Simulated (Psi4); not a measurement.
# CH2F2 (difluoromethane) at M06-L/aug-pcseg-3 (density fitting, sweep point 4)

Aim: the vertical ionisation energy of CH2F2 (difluoromethane) at M06-L/aug-pcseg-3 (density fitting, sweep point 4), from 2 runs. 

The results are computed with Psi4 1.11.

## (1) Starting point

CH2F2 has 5 atoms, charge 0, and is taken as a singlet. SMILES: `FCF`. Geometry: relaxed at PBE0-D4/def2-TZVP.

Bond lengths: F1–C2 1.351 Å, C2–F3 1.351 Å, C2–H4 1.093 Å, C2–H5 1.094 Å. Angles: F1–C2–F3 108.6°, F1–C2–H4 108.8°, F1–C2–H5 108.8°, F3–C2–H4 108.8°, F3–C2–H5 108.8°, H4–C2–H5 113.0°.

## (2) The energy at M06-L/aug-pcseg-3 (density fitting, sweep point 4)

input.in reads:

```
memory 1600 MB

molecule m {
  0 1
  F     -1.073300     0.191200     0.698300
  C      0.010100    -0.016900    -0.082300
  F      1.090500    -0.179200     0.713200
  H     -0.142700    -0.932900    -0.659500
  H      0.165300     0.864200    -0.711100
  symmetry c1
}

set {
  basis aug-pcseg-3
  reference rks
  puream true
  scf_type df
  dft_radial_points 99
  dft_spherical_points 590
}

E = energy("m06-l")
print_variables()
```

Launch:

```
$ psi4 -i input.in -o input.out -n 1
```

input.out (excerpt; [...] marks lines left out):

```text
[...]
  Running in c1 symmetry.
[...]
  Nuclear repulsion =   77.468210530799951
[...]
  Multiplicity = 1
[...]
  Nalpha       = 13
  Nbeta        = 13
[...]
    Number of basis functions: 353
[...]
   @DF-RKS iter   1:  -238.97873146256936   -3.26979e-01   1.36092e-03 DIIS/ADIIS
[...]
   @DF-RKS iter   8:  -239.06295747016421   -1.10883e-07   5.59231e-07 DIIS
[...]
    Orbital Energies [Eh]
    ---------------------
    Doubly Occupied:
       1A    -24.510061     2A    -24.510055     3A    -10.209489
       4A     -1.234605     5A     -1.181965     6A     -0.672344
       7A     -0.510402     8A     -0.508337     9A     -0.508017
      10A     -0.382024    11A     -0.376397    12A     -0.363946
      13A     -0.308234
[...]
  @DF-RKS Final Energy:  -239.06295747016421
   => Energetics <=
    Nuclear Repulsion Energy =             77.4682105307999507
    One-Electron Energy =                -485.0229808620245535
    Two-Electron Energy =                 195.5925462930224512
    DFT Exchange-Correlation Energy =     -27.1007334319620377
    Empirical Dispersion Energy =           0.0000000000000000
    VV10 Nonlocal Energy =                  0.0000000000000000
    Total Energy =                       -239.0629574701642071
[...]
 Multipole Moments:
 ------------------------------------------------------------------------------------
     Multipole            Electronic (a.u.)      Nuclear  (a.u.)        Total (a.u.)
 ------------------------------------------------------------------------------------
 L = 1.  Multiply by 2.5417464519 to convert [e a0] to [Debye]
 Dipole X            :         -0.0038073            0.0050676            0.0012603
 Dipole Y            :          0.0561712           -0.0757344           -0.0195632
 Dipole Z            :          1.9385884           -2.6109082           -0.6723197
 Magnitude           :                                                    0.6726055
[...]
```

Run time: 81 s. Hardware: 1 thread of Intel Xeon 6975P-C (Granite Rapids), shared host; peak memory 1.3 GiB.

## (3) The doublet cation at the same level

ch2f2.in reads:

```
memory 1.6 GB

molecule molecule1 {
  1 2
  F     -1.073300     0.191200     0.698300
  C      0.010100    -0.016900    -0.082300
  F      1.090500    -0.179200     0.713200
  H     -0.142700    -0.932900    -0.659500
  H      0.165300     0.864200    -0.711100
  symmetry c1
}

set basis aug-pcseg-3
set reference uks
set puream true
set scf_type df
set dft_radial_points 99
set dft_spherical_points 590
set maxiter 150

result, w = energy('m06-l', return_wfn=True)
print_variables()
```

Launch:

```
$ psi4 -n 1 ch2f2.in ch2f2.out
```

ch2f2.out (excerpt; [...] marks lines left out):

```text
[...]
  Running in c1 symmetry.
[...]
  Nuclear repulsion =   77.468210530799951
[...]
  Multiplicity = 2
[...]
  Nalpha       = 13
  Nbeta        = 12
[...]
    Number of basis functions: 353
[...]
   @DF-UKS iter   1:  -238.57308099816055    7.86714e-02   7.88210e-04 ADIIS/DIIS
[...]
   @DF-UKS iter   9:  -238.60258296805841   -5.37927e-08   2.18258e-07 DIIS
[...]
   @S^2 Observed:                7.528621565E-01
[...]
    Orbital Energies [Eh]
    ---------------------
    Alpha Occupied:
       1A    -24.883917     2A    -24.883914     3A    -10.558839
       4A     -1.587403     5A     -1.535902     6A     -1.018577
       7A     -0.863060     8A     -0.849262     9A     -0.847187
      10A     -0.746079    11A     -0.715448    12A     -0.702827
      13A     -0.669396
    Alpha Virtual:
      14A     -0.233247    15A     -0.224963    16A     -0.197788
      17A     -0.179197    18A     -0.122729    19A     -0.108427
      20A     -0.105734    21A     -0.099839    22A     -0.077143
      23A     -0.069042    24A     -0.066131    25A     -0.060102
[...]
  @DF-UKS Final Energy:  -238.60258296805841
   => Energetics <=
    Nuclear Repulsion Energy =             77.4682105307999507
    One-Electron Energy =                -476.1097004051609929
    Two-Electron Energy =                 186.7028647008970381
    DFT Exchange-Correlation Energy =     -26.6639577945944275
    Empirical Dispersion Energy =           0.0000000000000000
    VV10 Nonlocal Energy =                  0.0000000000000000
    Total Energy =                       -238.6025829680584138
[...]
 Multipole Moments:
 ------------------------------------------------------------------------------------
     Multipole            Electronic (a.u.)      Nuclear  (a.u.)        Total (a.u.)
 ------------------------------------------------------------------------------------
 L = 1.  Multiply by 2.5417464519 to convert [e a0] to [Debye]
 Dipole X            :         -0.0024971            0.0050676            0.0025705
 Dipole Y            :          0.0374814           -0.0757344           -0.0382529
 Dipole Z            :          1.2906614           -2.6109082           -1.3202467
 Magnitude           :                                                    1.3208033
[...]
```

Wall time 2.7 min (1 thread of Intel Xeon 6975P-C (Granite Rapids), shared host); peak memory 1.3 GiB.

## (4) What came out

Level: M06-L/aug-pcseg-3 (density fitting, sweep point 4).

```
                                          quantity          value
                       singlet CH2F2: total energy  -239.06296 Eh
                      singlet CH2F2: dipole moment         1.71 D
                        singlet CH2F2: HOMO energy       -8.39 eV
                        singlet CH2F2: LUMO energy       -0.28 eV
                      singlet CH2F2: HOMO–LUMO gap        8.11 eV
                      doublet cation: total energy  -238.60258 Eh
doublet cation: HOMO energy (highest over α and β)      -18.22 eV
 doublet cation: LUMO energy (lowest over α and β)      -16.71 eV
                              doublet cation: ⟨S²⟩          0.753
vertical ionisation energy (to the doublet cation)      12.527 eV
```

What this shows: Removing an electron at fixed nuclei costs 12.53 eV (289 kcal/mol). −ε(HOMO) before ionisation, 8.39 eV, is 4.14 eV below this ionisation energy.
